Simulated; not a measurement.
C3H2F2O can be A, `O=C1CC1(F)F`, or B, `C=C1OC1(F)F`.

Calculated with an electronic-structure code (gas phase, PBE0-D4/def2-TZVP geometries, no zero-point term in ΔE). CCSD(T)/CBS is the MP2 limit (def2-TZVPP, def2-QZVPP) plus CCSD(T) − MP2 in def2-TZVPP, frozen cores. DFT in def2-TZVPP.

Q: Which isomer does CCSD(T)/CBS put lower? Give the gap. (Best estimate.)

A: The calculation gave: B, by 21.9 kJ/mol.

Q: Give E(B) − E(A) in kJ/mol with PBE-D4, MP2/def2-TZVPP, CCSD(T)/def2-TZVPP, PBE0-D4, r2SCAN-D4, CCSD/def2-TZVPP, B2PLYP. (Best estimate.)

A: The calculation gave: PBE-D4 -20.5, MP2/def2-TZVPP -22.5, CCSD(T)/def2-TZVPP -22.3, PBE0-D4 -20.3, r2SCAN-D4 -25.4, CCSD/def2-TZVPP -20.4, B2PLYP -20.2. None reverses the order clearly.

Largest T1 diagnostic: 0.014.

In def2-TZVPP, CCSD(T) changes the Hartree–Fock value by −6.2 kJ/mol (the triples alone add −2.0 kJ/mol) and MP2 changes it by −6.3 kJ/mol.

Wall-clock times of runs on species here: CCSD(T)/def2-TZVPP single point (2 runs), 41 s to 1.9 min each. They ran on 4 threads of Arm Neoverse V1 or Intel Xeon 6975P-C. Shared hosts; development build.
